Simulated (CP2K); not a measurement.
# C2H4Cl2 (1,2-dichloroethane): HF/3-21G

Aim: the energy change on altering one bond length of C2H4Cl2 (1,2-dichloroethane) at HF/3-21G, from 2 runs. 

Program for the calculation: CP2K 2026.2.

6 further runs of the same task are left out: 6 that didn't finish.

**1. The structure to begin with**

C2H4Cl2: 8 atoms, total charge 0, spin state singlet. As SMILES, `ClCCCl`. The shape is that of a PBE0-D4/def2-TZVP optimisation. This is one conformer, not always the lowest.

Bond lengths: Cl1–C2 1.776 Å, C2–C3 1.504 Å, C3–Cl4 1.776 Å, C2–H5 1.091 Å, C2–H6 1.089 Å, C3–H7 1.091 Å, C3–H8 1.089 Å. Some angles: Cl1–C2–C3 112.5°, C2–C3–Cl4 112.5°, Cl1–C2–H5 107.0°, Cl1–C2–H6 107.4°, C3–C2–H5 109.3°, C3–C2–H6 111.2°, C2–C3–H7 109.3°, C2–C3–H8 111.2°, Cl4–C3–H7 107.0°, Cl4–C3–H8 107.4°.

**2. The energy at HF/3-21G**

mol.inp reads:

```
&GLOBAL
  PROJECT mol
  RUN_TYPE ENERGY
  PRINT_LEVEL MEDIUM
&END GLOBAL

&FORCE_EVAL
  METHOD QS
  &DFT
    BASIS_SET_FILE_NAME ./3_21g.basis
    POTENTIAL_FILE_NAME POTENTIAL
    ! Quickstep
    &QS
      METHOD GAPW
      EPS_DEFAULT 1.0E-10
    &END QS
    &MGRID
      CUTOFF 280
      REL_CUTOFF 50
      NGRIDS 4
    &END MGRID
    ! cluster boundary conditions
    &POISSON
      PERIODIC NONE
      POISSON_SOLVER MULTIPOLE
    &END POISSON
    ! self-consistent field
    &SCF
      SCF_GUESS ATOMIC
      EPS_SCF 1.0E-07
      MAX_SCF 150
      ADDED_MOS 3
      &DIAGONALIZATION
        ALGORITHM STANDARD
      &END DIAGONALIZATION
      &MIXING
        METHOD DIRECT_P_MIXING
        ALPHA 0.4
      &END MIXING
    &END SCF
    ! functional
    &XC
      &XC_FUNCTIONAL NONE
      &END XC_FUNCTIONAL
      &HF
        FRACTION 1
        &SCREENING
          EPS_SCHWARZ 1.0E-10
        &END SCREENING
        &MEMORY
          MAX_MEMORY 1050
        &END MEMORY
      &END HF
    &END XC
    &PRINT
      &MOMENTS
        PERIODIC F
        REFERENCE COM
        MAX_MOMENT 1
      &END MOMENTS
      &MO ON
        ENERGIES T
        OCCUPATION_NUMBERS T
        NDIGITS 6
        &EACH
          QS_SCF 0
        &END EACH
        ADD_LAST NUMERIC
      &END MO
      &LOWDIN ON
      &END LOWDIN
      &HIRSHFELD OFF
      &END HIRSHFELD
    &END PRINT
  &END DFT
  ! structure
  &SUBSYS
    &CELL
      ABC 10.6 10.6 9.6
      PERIODIC NONE
    &END CELL
    &COORD
      Cl     3.483475     5.664335     4.329800
      C      5.064085     6.079715     5.025050
      C      6.154605     5.146065     4.576810
      Cl     5.959345     3.506695     5.231440
      H      5.300835     7.093305     4.697130
      H      4.956665     6.068725     6.108790
      H      7.116525     5.519405     4.932150
      H      6.180505     5.062745     3.491210
    &END COORD
    &KIND Cl
      BASIS_SET 3-21G
      POTENTIAL ALL
      LEBEDEV_GRID 194
      RADIAL_GRID 100
    &END KIND
    &KIND C
      BASIS_SET 3-21G
      POTENTIAL ALL
      LEBEDEV_GRID 194
      RADIAL_GRID 100
    &END KIND
    &KIND H
      BASIS_SET 3-21G
      POTENTIAL ALL
      LEBEDEV_GRID 194
      RADIAL_GRID 100
    &END KIND
  &END SUBSYS
&END FORCE_EVAL
```

Launch:

```console
$ OMP_NUM_THREADS=1 cp2k.psmp -i mol.inp > mol.out 2>&1
```

Standard output:

```text
CP2K| version string:                                       CP2K version 2026.2
[...]
 GLOBAL| Method name                                                        CP2K
[...]
 GLOBAL| Run type                                                         ENERGY
[...]
 DFT| Spin restricted Kohn-Sham (RKS) calculation                            RKS
 DFT| Multiplicity                                                             1
[...]
 DFT| Charge                                                                   0
[...]
 QS| Method:                                                                GAPW
[...]
 QS| Density cutoff [a.u.]:                                                140.0
[...]
 QS| Relative density cutoff [a.u.]:                                        25.0
[...]
                             - Atoms:                                          8
[...]
                             - Spherical basis functions:                     52
[...]
 Number of electrons:                                                         50
[...]
     1 P_Mix/Diag. 0.40E+00    0.6     0.42691064      -993.2695337867 -9.93E+02
[...]
    15 DIIS/Diag.  0.16E-07    0.2     0.00000001      -992.2175816465 -5.68E-13
  *** SCF run converged in    15 steps ***
[...]
  Overlap energy of the core charge distribution:               0.00000362690080
  Self energy of the core charge distribution:               -461.55224186699843
  Core Hamiltonian energy:                                   -539.11859982359078
  Hartree energy:                                             134.76815083285192
  Exchange-correlation energy:                                  0.00000000000000
  Hartree-Fock Exchange energy:                               -66.81900784461693
[...]
                     Mulliken Population Analysis
 #  Atom  Element  Kind  Atomic population                           Net charge
       1     Cl       1         16.969874                              0.030126
       2     C        2          6.614370                             -0.614370
       3     C        2          6.614257                             -0.614257
       4     Cl       1         16.969907                              0.030093
       5     H        3          0.711418                              0.288582
       6     H        3          0.704354                              0.295646
       7     H        3          0.711441                              0.288559
       8     H        3          0.704380                              0.295620
 # Total charge                             50.000000                  0.000000
[...]
  Dipole moment [Debye]
    X=  0.2335704E+01 Y=  0.2701938E+01 Z=  0.5340574E-01  Total=      3.5719507
 ENERGY| Total FORCE_EVAL ( QS ) energy [hartree]           -992.217581646515214
[...]
```

Run time: 4.5 s. Hardware: 1 thread of Arm Neoverse V2, shared host; peak memory 0.53 GiB.

**3. The distorted shape at the same level**

molecule.inp reads:

```
&FORCE_EVAL
   METHOD Quickstep
   &DFT
      BASIS_SET_FILE_NAME ./3_21g.basis
      POTENTIAL_FILE_NAME POTENTIAL
      CHARGE 0
      MULTIPLICITY 1
      &QS
         METHOD GAPW
         EPS_DEFAULT 1.0E-10
      &END QS
      &MGRID
         CUTOFF 280
         REL_CUTOFF 50
         NGRIDS 4
      &END MGRID
      &POISSON
         PERIODIC NONE
         POISSON_SOLVER MULTIPOLE
      &END POISSON
      &SCF
         SCF_GUESS ATOMIC
         EPS_SCF 1.0E-07
         MAX_SCF 150
         ADDED_MOS 3
         &DIAGONALIZATION
            ALGORITHM STANDARD
         &END DIAGONALIZATION
         &MIXING
            METHOD DIRECT_P_MIXING
            ALPHA 0.4
         &END MIXING
      &END SCF
      &XC
         &XC_FUNCTIONAL NONE
         &END XC_FUNCTIONAL
         &HF
            FRACTION 1
            &SCREENING
               EPS_SCHWARZ 1.0E-10
               SCREEN_ON_INITIAL_P F
            &END SCREENING
            &INTERACTION_POTENTIAL
               POTENTIAL_TYPE COULOMB
            &END INTERACTION_POTENTIAL
            &MEMORY
               MAX_MEMORY 1050
            &END MEMORY
         &END HF
      &END XC
      &PRINT
         &MOMENTS
            PERIODIC F
            REFERENCE COM
            MAX_MOMENT 1
         &END MOMENTS
         &MO ON
            ENERGIES T
            OCCUPATION_NUMBERS T
            NDIGITS 6
            &EACH
               QS_SCF 0
            &END EACH
            ADD_LAST NUMERIC
         &END MO
         &LOWDIN ON
         &END LOWDIN
         &HIRSHFELD OFF
         &END HIRSHFELD
         &MO_MOLDEN ON
            NDIGITS 8
         &END MO_MOLDEN
      &END PRINT
   &END DFT
   &SUBSYS
      &CELL
         ABC [angstrom] 11.5 11.3 10
         PERIODIC NONE
      &END CELL
      &COORD
         Cl     3.497268     6.387794     4.709096
         C      5.077878     6.803174     5.404346
         C      7.040812     5.122606     4.597514
         Cl     6.845552     3.483236     5.252144
         H      5.314628     7.816764     5.076426
         H      4.970458     6.792184     6.488086
         H      8.002731     5.495946     4.952854
         H      7.066712     5.039286     3.511914
      &END COORD
      &KIND Cl
         BASIS_SET 3-21G
         POTENTIAL ALL
         LEBEDEV_GRID 194
         RADIAL_GRID 100
      &END KIND
      &KIND C
         BASIS_SET 3-21G
         POTENTIAL ALL
         LEBEDEV_GRID 194
         RADIAL_GRID 100
      &END KIND
      &KIND H
         BASIS_SET 3-21G
         POTENTIAL ALL
         LEBEDEV_GRID 194
         RADIAL_GRID 100
      &END KIND
   &END SUBSYS
&END FORCE_EVAL
&GLOBAL
   PROJECT_NAME molecule
   RUN_TYPE ENERGY
   PRINT_LEVEL MEDIUM
&END GLOBAL
```

Launch:

```console
$ OMP_NUM_THREADS=1 cp2k.psmp -i molecule.inp > molecule.out 2>&1
```

Standard output:

```text
CP2K| version string:                                       CP2K version 2026.2
[...]
 GLOBAL| Method name                                                        CP2K
[...]
 GLOBAL| Run type                                                         ENERGY
[...]
 DFT| Spin restricted Kohn-Sham (RKS) calculation                            RKS
 DFT| Multiplicity                                                             1
[...]
 DFT| Charge                                                                   0
[...]
 QS| Method:                                                                GAPW
[...]
 QS| Density cutoff [a.u.]:                                                140.0
[...]
 QS| Relative density cutoff [a.u.]:                                        25.0
[...]
                             - Atoms:                                          8
[...]
                             - Spherical basis functions:                     52
[...]
 Number of electrons:                                                         50
[...]
     1 P_Mix/Diag. 0.40E+00    0.7     0.41101518      -992.4863072009 -9.92E+02
[...]
    16 DIIS/Diag.  0.78E-07    0.3     0.00000005      -992.0264757311 -9.09E-13
  *** SCF run converged in    16 steps ***
[...]
  Overlap energy of the core charge distribution:               0.00000352103650
  Self energy of the core charge distribution:               -461.55224186699843
  Core Hamiltonian energy:                                   -539.71191298590634
  Hartree energy:                                             135.34707495523062
  Exchange-correlation energy:                                  0.00000000000000
  Hartree-Fock Exchange energy:                               -66.53905530654372
[...]
                     Mulliken Population Analysis
 #  Atom  Element  Kind  Atomic population                           Net charge
       1     Cl       1         16.980084                              0.019916
       2     C        2          6.549608                             -0.549608
       3     C        2          6.549529                             -0.549529
       4     Cl       1         16.979922                              0.020078
       5     H        3          0.738299                              0.261701
       6     H        3          0.732091                              0.267909
       7     H        3          0.738378                              0.261622
       8     H        3          0.732090                              0.267910
 # Total charge                             50.000000                  0.000000
[...]
  Dipole moment [Debye]
    X=  0.2138873E+01 Y=  0.2471609E+01 Z=  0.4896948E-01  Total=      3.2689486
 ENERGY| Total FORCE_EVAL ( QS ) energy [hartree]           -992.026475731062078
[...]
```

Run time: 5.7 s. Hardware: 1 thread of Arm Neoverse V2, shared host; peak memory 0.65 GiB.

**4. Outcome**

Level: HF/3-21G.

| quantity | value |
| --- | --- |
| first shape: total energy | -992.21758 Eh |
| first shape: dipole moment | 3.57 D |
| first shape: HOMO energy | -11.94 eV |
| first shape: LUMO energy | 4.90 eV |
| first shape: HOMO–LUMO gap | 16.84 eV |
| distorted shape: total energy | -992.02648 Eh |
| distorted shape: dipole moment | 3.27 D |
| distorted shape: HOMO energy | -8.91 eV |
| distorted shape: LUMO energy | 0.46 eV |
| distorted shape: HOMO–LUMO gap | 9.38 eV |
| energy change with the C2–C3 bond stretched from 1.504 to 2.707 Å | 5.200 eV |

In words: One bond (distorted shape) is far stretched, which a spin-restricted single reference describes badly; a broken-symmetry solution may lie lower. With the C2–C3 bond stretched from 1.504 to 2.707 Å the energy rises by 5.20 eV (502 kJ/mol). The first shape isn't relaxed at this level, so the change isn't measured from a minimum. A restricted reference can't describe the breaking bond well at this length.
